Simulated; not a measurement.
Program: an electronic-structure code.

The input (input.yaml):

```yaml
crystal:
  periodic: [false, false, false]
  atoms:
    - { symbol: Si, position_ang: [0.038169, -0.026343, -0.036632] }
    - { symbol: C, position_ang: [-0.026756, 0.018094, 1.85326] }
    - { symbol: H, position_ang: [-1.030828, 0.204123, 2.193665] }
    - { symbol: H, position_ang: [0.253779, -0.926017, 2.32127] }
    - { symbol: H, position_ang: [0.595922, 0.835075, 2.160382] }
    - { symbol: H, position_ang: [1.462377, 0.320227, -0.403373] }
    - { symbol: O, position_ang: [-0.876036, 1.22452, -0.651137] }
    - { symbol: H, position_ang: [-1.854945, 1.249275, -0.662281] }
    - { symbol: H, position_ang: [-0.549489, -1.299647, -0.568684] }
magnetization:
  spin_polarized: true
  initial_magnetization: 1
basis:
  gaussian: { orbitals: cc-pVDZ }
hamiltonian:
  xc: hf
md:
  timestep: 0.5
  n_steps: 25
  ensemble: nvt_nose_hoover
  temperature: 400.0
  initial_velocities: maxwell_boltzmann
  seed: 314840
  nose_hoover: { tau: 50.0, chain_length: 5 }
```

Run as:

```bash
$ dft run input.yaml --threads 1 --pin off --max-ram 2048MiB --backend cpu --events-out ev --progress --plain --runs-dir out
```

**Question.** What happens when this is run?

**Answer.** The program refused the input.

```
Error: a molecule whose nuclei and cores have a total charge of 34 cannot have a net charge of 0 together with 1 unpaired electrons
```

The run behind this (9 atoms in its input) lasted 0.03 s of wall time on one thread of Arm Neoverse V1. The host was shared, so the time is rough. The program was a development build.
